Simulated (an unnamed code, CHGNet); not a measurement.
Lattice constant a (Å) of solids drawn from the class of elemental solids other than molecular ones, at two levels: the machine-learned potential CHGNet-r²SCAN (trained on r²SCAN data), and PBE in the unnamed code (plane waves, PAW).

```
solid   CHGNet-r²SCAN    PBE  shift (%)
------  -------------  -----  ---------
bcc W           3.171  3.184      +0.41
fcc Au          4.136  4.158      +0.53
bcc Rb          5.653  5.670      +0.30
fcc Cu          3.578  3.629      +1.43
fcc Pd          3.916  3.943      +0.69
bcc Li          3.413  3.435      +0.64
fcc Ni          3.480  3.519      +1.12
```

The shifts run from +0.30 % to +1.43 %, with a median of +0.64 %.

PBE is the larger in all 7 rows.

The unnamed code's runs of these crystals have no spin polarisation, but for fcc Ni.

Density-functional runs with spin start from parallel moments for fcc Ni.

Spin–orbit coupling is left out, also for the solids with elements from indium on (bcc W, fcc Au); its size isn't shown.

The unnamed code's density-functional and Hartree–Fock values are scalar-relativistic unless marked +SOC, with PAW data made under PBE.

The unnamed code is a first-principles code.
